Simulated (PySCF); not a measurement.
# Dipole moment and polarisability of cyclopropylacetonitrile

Compound: cyclopropylacetonitrile, C₅H₇N.
Atom-mapped SMILES: `[N:1]#[C:2][CH2:3][CH:4]1[CH2:5][CH2:6]1` (hydrogens: H7, H8 on C3; H9 on C4; H10, H11 on C5; H12, H13 on C6)

Cartesian coordinates in Å at the PBE0-D3(BJ)/def2-SVP level; atoms count from 1:
```xyz
13
C5H7N angstrom
N     -2.542    1.912   -1.354
C     -1.965    1.017   -0.903
C     -1.217   -0.109   -0.350
C      0.205   -0.175   -0.863
C      1.278    0.636   -0.203
C      1.254   -0.855   -0.035
H     -1.763   -1.036   -0.592
H     -1.223   -0.019    0.749
H      0.280   -0.295   -1.948
H      2.050    1.080   -0.835
H      0.993    1.253    0.654
H      0.956   -1.258    0.937
H      2.009   -1.453   -0.552
```

Level: CAM-B3LYP/def2-SVPD (PySCF), static field, nuclei fixed, core orbitals frozen in the response. The polarisability tensor in these axes (au):

```
x   65.97 -8.03  5.34
y   -8.03 62.41 -5.04
z    5.34 -5.04 53.00
```

Question: What are the eigenvalues, a third of the trace, and Δα (Δα² = ½Σ(αi − αj)² over the three pairs)?

Answer: Principal values 50.49, 56.02 and 74.86 au; mean 60.46 au = 8.96 Å³ = 9.97 × 10⁻⁴⁰ C²·m²/J; Δα = 22.13 au (37 % of the mean).

Question: What is the dipole moment, and where does it point?

Answer: (2.46, -3.09, 1.47) D, 4.21 D in size, pointing from the negative to the positive side. Measured along this direction, the outermost atoms are N1 at the negative end and H13 at the positive end.

Question: How large is μ²/3kT at 250 K beside α?

Answer: In Gaussian units μ²/3kT = 171.49 Å³ against 8.96 Å³, a ratio of 19.14; the Debye molar polarisation (4π/3)N_A(α + μ²/3kT) is 455.2 cm³/mol, leaving out the vibrational part.

Question: Refractivity n − 1 of an ideal gas of it at 500 K and 1 atm, from the electronic α?

Answer: N = p/kT = 1.4678 × 10¹⁹ cm⁻³, so n − 1 = 2π × N × 8.96 × 10⁻²⁴ cm³ = 826 × 10⁻⁶ at long wavelengths.

Question: Find the Langevin capture rate constant for H3+ (3.023 u) meeting this molecule (81.058 u), k = 2.342 × 10⁻⁹ cm³/s × √(α in Å³ / reduced mass in u).

Answer: The reduced mass is 2.91 u, so k = 4.11 × 10⁻⁹ cm³/s. The formula leaves out the permanent dipole, which adds to the capture rate.

Question: What molar refraction does this α imply?

Answer: Lorentz–Lorenz: R = (4π/3)N_A α = 2.5225 cm³/(mol·Å³) × 8.96 Å³ = 22.6 cm³/mol, in the limit of long wavelengths.

The structure is a single PBE0-D3(BJ)/def2-SVP conformer in the gas phase; no vibrational or solvent corrections.

The run behind these numbers computed excited states as well. On one thread of an Intel Xeon Platinum 8259CL at 2.50 GHz, no GPU, shared host with 96 logical CPUs at a one-minute load of 32, this took 37 s (with the writing of density and orbital grids) and 0.80 GiB of memory at its peak.
